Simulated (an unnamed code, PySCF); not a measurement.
Molecule: AlH₃, net charge 0, singlet state. SMILES: [AlH3]
Structure (B3LYP-D3(BJ)/def2-TZVP (unnamed code) minimum search):
```xyz
4

Al     0.0000     0.0000     0.0000
H      0.6795    -0.4285     1.3607
H     -0.3300     1.5209    -0.2737
H     -0.3495    -1.0923    -1.0870
```
Charge 0, spin multiplicity 1.

Quantity: atomisation energy (electronic, to ground-state atoms), in kJ/mol. Correlated levels leave the core frozen unless marked. UHF or UKS for open shells. No spin-orbit coupling. Non-relativistic. The coupled-cluster limit lacks core correlation, which all-electron functionals hold. CBS marks a two-point X^-3 extrapolation of the correlation energy; Hartree-Fock from the larger set (for Q and 5 zeta extrapolated as (X+1)exp(-9√X)). [CCSD(T)-MP2]/basis is that difference in the basis named.

```tsv
level	program	atomisation energy (kJ/mol)
HF/aug-cc-pV(D+d)Z	unnamed code	695.1
HF/def2-SVPD	unnamed code	707.2
revPBE-D3(BJ)/def2-TZVPD	unnamed code + dftd3	850.4
PBE0-D3(BJ)/def2-TZVP	unnamed code + dftd3	860.0
PW6B95-D3(BJ)/def2-TZVPD	PySCF + dftd3	884.2
MP2/def2-SVPD	unnamed code	838.2
MP2/CBS(cc-pV(Q+d)Z,cc-pV(5+d)Z)	unnamed code	875.5
RI-MP2/def2-QZVPP	unnamed code	867.9
CCSD/aug-cc-pV(Q+d)Z	unnamed code	889.8
CCSD/CBS(def2-TZVPP,def2-QZVPP)	unnamed code	894.3
CCSD/CBS(cc-pV(Q+d)Z,cc-pV(5+d)Z)	unnamed code	893.2
CCSD(T)/cc-pV(D+d)Z	unnamed code	837.3
RI-MP2/CBS(aug-cc-pV(T+d)Z,aug-cc-pV(Q+d)Z)+[CCSD(T)-MP2]/aug-cc-pV(Q+d)Z	unnamed code	897.0
CCSD(T)/CBS(def2-TZVPP,def2-QZVPP)	unnamed code	895.6
CCSD(T)/CBS(cc-pV(Q+d)Z,cc-pV(5+d)Z)	unnamed code	894.5
```
